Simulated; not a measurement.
## By hand: cohesive energy of Cs (bcc, Im-3m) (energy to part it into free atoms)

This concerns the cohesive energy of Cs (bcc, Im-3m) (energy to part it into free atoms). Reaction: Cs (bcc) → Cs (atom). The value is per atom of the solid.

An isolated Cs atom (doublet) in a box of 11 × 11 × 12 Å.

Setting: static, neutral cells (PAW) whose structures rest at the PBE level. The program runs with its PAW set soft_1. Other levels take these structures. The lattices are those relaxed with PBE, so at other levels the solids can be strained, which adds to the spread. A dispersion term (D3(BJ), or D4 for r2SCAN) was computed beside these levels and is taken off wherever the name lacks it. Space groups of crystals are read within 0.01 Å. Spin-orbit coupling is left out.

Total energies of the cells in eV, at zero smearing width. They compare only within one column; the weights balance every element.

| cell | atoms | weight | PBE | LDA |
|---|---|---|---|---|
| Cs (bcc) | 1 | −1 | -5670.90621 | -5504.95064 |
| Cs (atom) | 1 | +1 | -5670.24233 | -5504.14852 |

PBE: − (-5670.90621) + (-5670.24233) = 0.664 eV; dividing by the one atom gives 0.66 eV/atom.

LDA: − (-5504.95064) + (-5504.14852) = 0.802 eV; dividing by the one atom gives 0.80 eV/atom.
